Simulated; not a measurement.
## 1T (CdI2-type) HfSe2

The numbers are results of HSE06+SOC (plane waves, PAW), not measurements.

Settings: plane-wave cutoff 460 eV, 9×9×4 k mesh (along the axes of the cell as run), Fermi–Dirac smearing 0.01 eV, PAW data made under PBE.

Cell (measured lattice):

Space group P-3m1 (No. 164); a = 3.748 Å, b = 3.748 Å, c = 6.159 Å, α = 90.00°, β = 90.00°, γ = 120.00°

```json
[
 {"atom": "Hf", "site": "1a", "symmetry": "-3m.", "x": "0.0000", "y": "0.0000", "z": "0.0000"},
 {"atom": "Se", "site": "2d", "symmetry": "3m.", "x": "0.3333", "y": "0.6667", "z": "0.2528"}
]
```

| Item | Value |
|---|---|
| band gap | 0.94 eV (indirect) |
| smallest direct gap on the k points sampled | 1.97 eV |

Note: cell and atoms aren't relaxed at this level (pressure 1.4 GPa).
